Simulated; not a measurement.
Job for the program: R-CCSD(T)/aug-cc-pVQZ on CHN (SMILES C#N).

Input:
```yaml
crystal:
  periodic: [false, false, false]
  atoms:
    - {symbol: C, position_ang: [0.05859355, 0.37485032, 3.61581276]}
    - {symbol: N, position_ang: [0.11555171, 0.03795129, 4.71069992]}
    - {symbol: H, position_ang: [0.01326117, 0.67426586, 2.58292680]}
basis:
  gaussian:
    orbitals: aug-cc-pVQZ
magnetization: {spin_polarized: false}
correlation: {method: ccsd_t, electrons: outside_noble_gas}
scf: {lower_state_search: off}
```

Task: Predict the final total energy.

Result: -93.3032 hartree (reference determinant -92.9152, T1 diagnostic 0.014).

Task: How many basis functions does it have, and what does it roughly cost on one machine?

Result: 206 functions; very roughly 24 core-seconds.
